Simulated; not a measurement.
Input file:

```yaml
crystal:
  periodic: [false, false, false]
  atoms:
    - {symbol: N, position_ang: [0.018534, -0.018554, 0.018701]}
    - {symbol: H, position_ang: [0.608878, 0.573748, 0.608915]}
    - {symbol: H, position_ang: [-0.574387, -0.606800, 0.610385]}
    - {symbol: H, position_ang: [-0.902145, 0.903087, -0.910238]}
    - {symbol: H, position_ang: [0.610095, -0.612207, -0.568931]}
basis:
  gaussian: {orbitals: aug-cc-pVDZ}
total_charge: 1
magnetization: {spin_polarized: false}
correlation: {method: full_ci, electrons: outside_noble_gas}
```

```sh
$ dft run in.yaml --threads 1 --pin off --events-out ev --progress --plain --max-ram 2393MiB
```

**Question.** One thing in this input was set wrong on purpose, beside settings that are merely unusual. What is the gravest fault, and what does the program do?

**Answer.** A method name that the input doesn't accept. How the run ends: refused.
```
Error: YAML parse error: error: line 13 column 23: unknown variant `full_ci`, expected one of mp2, rpa, ccsd, ccsd_t, bccd, bccd_t, ccsdt, ccsdt_q, ccsdt_q_b, ccsdtq, fci, sc_nevpt2, fic_nevpt4_sd, fic_mrcisd_q, fic_mrcisd_q_relaxed
  --> <input>:13:23
   |
11 | total_charge: 1
12 | magnetization: {spin_polarized: false}
13 | correlation: {method: full_ci, electrons: outside_noble_gas}
   |                       ^ unknown variant `full_ci`, expected one of mp2, rpa, ccsd, ccsd_t, bccd, bccd_t, ccsdt, ccsdt_q, ccsdt_q_b, ccsdtq, fci, sc_nevpt2, fic_nevpt4_sd, fic_mrcisd_q, fic_mrcisd_q_relaxed
```

The CCSD(T)/aug-cc-pVDZ run behind this (5 atoms in its input) lasted 0.03 s of wall time on one thread of Arm Neoverse V2. The host was shared, so the time is rough. The program was a development build.
